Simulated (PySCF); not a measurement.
PySCF input:

```python
from pyscf import gto, scf, dft

mol = gto.M(
    atom='''
    S     0.00079836    0.00101417    0.10422964
    H    -0.00010930    0.98195700   -0.84351873
    H    -0.01266448   -0.99818372   -0.82415549
    ''',
    basis='def2-tzvpd',
    charge=1,
    spin=1,
    verbose=4,
)

mf = dft.UKS(mol, xc='pw6b95').density_fit(auxbasis='def2-universal-jkfit')
mf.grids.level = 3
mf.conv_tol = 1e-9
mf.max_cycle = 100
mf.max_memory = 1500
mf.kernel()
if not mf.converged:
    mf = mf.newton()
    mf.kernel(mf.make_rdm1())
for _ in range(2):
    mo, _, stable, _ = mf.stability(return_status=True)
    if stable:
        break
    mf.kernel(mf.make_rdm1(mo, mf.mo_occ))
mf.analyze()
```

What final total energy does it print?

-399.34432 Eh (PW6B95/def2-TZVPD).
